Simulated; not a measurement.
Species: C$_{4}$H$_{9}$O, net charge 0, doublet state. It need not be the lowest isomer of its formula. 
Coordinates optimised at B3LYP-D3(BJ)/def2-TZVP:
SMILES: CO[C](C)C
```xyz
14

C     -0.0698     1.5227     0.2665
C     -0.4826     0.0964     0.1145
C     -1.8084    -0.2350    -0.4728
O      0.4627    -0.8393    -0.2305
C      1.7579    -0.7107     0.3301
H      0.7345     1.6602     0.9911
H     -0.9206     2.1163     0.6005
H      0.2756     1.9537    -0.6887
H     -1.8385    -0.0339    -1.5560
H     -2.0384    -1.2924    -0.3341
H     -2.5966     0.3587    -0.0083
H      2.2789     0.1744    -0.0450
H      2.3108    -1.5995     0.0328
H      1.7100    -0.6635     1.4226
```
Charge 0, spin multiplicity 2.


Property: enthalpy of formation at 298 K (from the atomisation energy, B3LYP-D3(BJ)/def2-TZVP harmonic zero-point and thermal terms from the program, and the atoms' enthalpies of formation in the G2/97 table; no spin-orbit terms, and no core term in the frozen-core levels), in eV. Valence correlation only, unless marked. UHF or UKS for open shells. No spin-orbit coupling. Non-relativistic unless marked X2C. The coupled-cluster limit lacks core correlation, which all-electron functionals hold. CBS(X,Y): correlation extrapolated as X^-3; Hartree-Fock from the larger set.

```
level                           program  enthalpy of formation at 298 K (eV)
-----------------------  --------------  -----------------------------------
HF/STO-3G                       unnamed                                 4.35
HF/6-31G*                       unnamed                                13.74
revPBE-D4/def2-TZVPD    unnamed + dftd4                                -0.72
B3LYP-D3(BJ)/def2-TZVPD  unnamed + dftd3                                -0.89
PBE0/def2-TZVP                  unnamed                                -0.92
PBE0/def2-TZVPD                 unnamed                                -0.93
CAM-B3LYP/def2-TZVPD            unnamed                                -0.91
```

Question: What does CCSD(T)/CBS(cc-pVTZ,cc-pVQZ) give?

Answer: -0.63 eV
